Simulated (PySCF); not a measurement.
Input for PySCF: U-HF/6-31G* on CH5N (SMILES CN), a point of a bond scan (R = 2.925 Å).

```python
from pyscf import gto, scf, dft, mp
from pyscf.data.elements import chemcore

mol = gto.M(
    atom='''
    C    -0.70005941    0.06748855    0.07138632
    N     2.17359505   -0.16532345   -0.42118308
    H    -1.23298531   -0.63141399   -0.57539667
    H    -1.03026206    1.07211150   -0.19787553
    H    -1.01405252   -0.12459213    1.10674035
    H     2.50306986   -1.09475919   -0.18989520
    H     2.69086623    0.48333265    0.15982838
    ''',
    basis='6-31g*',
    cart=True,
    charge=0, spin=0, verbose=3, max_memory=1800)
mf = scf.UHF(mol)
mf.conv_tol = 1e-8
mf.max_cycle = 100
mf.init_guess_breaksym = True
mf.kernel()
if not mf.converged:
    mf = mf.newton().run(mf.mo_coeff, mf.mo_occ)
for _ in range(4):
    mo, _, stable, _ = mf.stability(return_status=True)
    if stable:
        break
    mf.kernel(mf.make_rdm1(mo, mf.mo_occ))
```

**Question.** Predict the final total energy.

**Answer.** -95.1012 hartree. Its determinant has ⟨S²⟩ = 0.99, a mixture of spin states.
